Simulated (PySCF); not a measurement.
All values below come from PBE-D3(BJ)/def2-TZVP // B3LYP-D3(BJ)/def2-TZVP (PySCF). Isolated molecules, 0 K electronic values unless said otherwise. One relaxed conformer stands for a flexible species; it need not be the lowest. Delta-SCF ions had no search for a lower state. Excitations are Tamm–Dancoff values on a coarser integration grid. The basis has no diffuse functions, so Rydberg states are missing or too high.

Reference species (SMILES): `CC(C)=O` (neutral, multiplicity 1).

```json
{
 "HOMO": "-5.60 eV",
 "vertical ionisation energy (Delta-SCF)": "9.44 eV",
 "T1 excitation (TDA)": "3.70 eV"
}
```

After one change: the HOMO increases by 0.09 eV; the vertical ionisation energy (Delta-SCF) drops by 0.51 eV; the T1 excitation (TDA) rises by 0.81 eV.

Q: What was changed between the two runs? The new species is one of these.
A. `C/C=C/O` (C–C–O–H torsion 180°)
B. `C=COC` (C–C–O–C torsion 0°)
C. `C1COC1`
D. `C/C=C\O` (C–C–O–H torsion 0°)

A: B, `C=COC` (C–C–O–C torsion 0°)
